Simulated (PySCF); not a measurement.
These compounds are isomers of formula C₄H₇N.

A. `CC1=N[C@H]1C`
B. `InChI=1S/C4H7N/c1-2-4-3-5-4/h2-3H2,1H3`
C. SMILES [C@H]12[C@H](N)[C@H]1C2

Spectrum 1. ¹H NMR (400 MHz, computed): δ 2.65 (q, J = 8.7 Hz, 2H), 1.26 (t, J = 8.7 Hz, 3H), 1.26 (s, 2H). ¹³C{¹H} NMR (computed): δ 176.1 (C), 24.5 (CH2), 20.5 (CH2), 10.7 (CH3).

Spectrum 2. ¹H NMR (400 MHz, computed): δ 1.74 (d, J = 1.4 Hz, 1H), 1.14 (d, J = 3.4 Hz, 2H), 0.98 (t, J = 3.4 Hz, 1H), 0.41 (br s, 2H), 0.20 (d, J = 1.4 Hz, 1H). ¹³C{¹H} NMR (computed): δ 54.8 (CH), 20.0 (CH2), 2.8 (CH).

Spectrum 3. ¹H NMR (400 MHz, computed): δ 2.41 (s, 3H), 1.56 (q, J = 5.4 Hz, 1H), 1.11 (d, J = 5.4 Hz, 3H). ¹³C{¹H} NMR (computed): δ 181.2 (C), 29.0 (CH), 21.6 (CH3), 15.4 (CH3).

[PySCF: NMR shieldings at PBE0/pcSseg-1/GIAO; geometry from PBE0-D3(BJ)/def2-SVP; spin–spin couplings from B3LYP/pcJ-1 (spin–dipole term left out of most H,H and C,H couplings); relativity neglected; single conformer; in vacuum; averaged over atoms made equivalent by symmetry, fast rotation or ring inversion]

Chemical shifts δ = σref − σ; ¹H (σ = 31.27 ppm), ¹³C (σ = 184.41 ppm) vs TMS, all at this level. Multiplet labels drop J under 1 Hz and among equivalent protons, and merge close values. Unscaled 3J(H,H) run several per cent high. Shifts are as computed. Against solution values, carbons near 30 ppm lie about +2 ppm off and those near 130 ppm about +5 ppm. Of 1211 compounds with measured shifts, 218 miss one by over three times the rms of a fit or turn the order of signals round; such compounds aren't used in these exercises. OH and NH positions are gas-phase values without hydrogen bonding to other molecules.

**Question.** Match each spectrum to its structure.

**Answer.** 1–B, 2–C, 3–A.

- Spectrum 1 (B): 4 ¹³C signals; δC 24.5 is an sp3 CH2; δC 10.7 is a methyl carbon.
- Spectrum 2 (C): 3 ¹³C signals; δC 54.8 is a three-membered-ring carbon; δC 20.0 is a three-membered-ring carbon.
- Spectrum 3 (A): 4 ¹³C signals; δC 29.0 is a three-membered-ring carbon; δC 21.6 is a methyl carbon.

Wall time of the runs with 12 atoms in the input: PBE0/pcSseg-1 NMR shielding (3 runs), 7.8 to 12 s each; B3LYP/pcJ-1 indirect spin-spin coupling (3 runs), 19 to 30 s each. They ran on one thread of Arm Neoverse V2 (where recorded). The times give a sense of scale, and aren't a controlled comparison. Some hosts were shared, so the times are rough.
